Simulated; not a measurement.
Reactions of C2H3F3O, SMILES `FCOC(F)F`.

Computed with an electronic-structure code on PBE0-D4/def2-TZVP structures; ΔE is electronic, products minus reactants. CCSD(T)/CBS adds triple-zeta CCSD(T) − MP2 to the extrapolated MP2 energy (def2 sets, frozen cores). This one scheme is used for every species. Open shells (•) are unrestricted, without spin–orbit coupling. One conformer a species, not always the lowest.

Problem. Order these by ΔE at CCSD(T)/CBS, lowest first. (Estimate.)
A. `FCOC(F)F` → `F[C]F` + `OCF`
B. `FCOC(F)F` → `F[CH]F`• + `[O]CF`•
C. `FCOC(F)F` + NH₃ → `NC(F)OCF` + H–F

Solution. C (-3.7 kcal/mol), A (+58.7 kcal/mol), B (+102.6 kcal/mol).

Largest T1 diagnostic: 0.021, for `[O]CF`•.

Wall-clock times of runs on species here: PBE0-D4/def2-TZVP vibrational analysis (8 runs), 1.2 s to 2.1 min each. They ran on 2 to 4 threads of various AMD EPYC, Arm Neoverse and Intel Xeon processors (where recorded). Some shared hosts; development build.
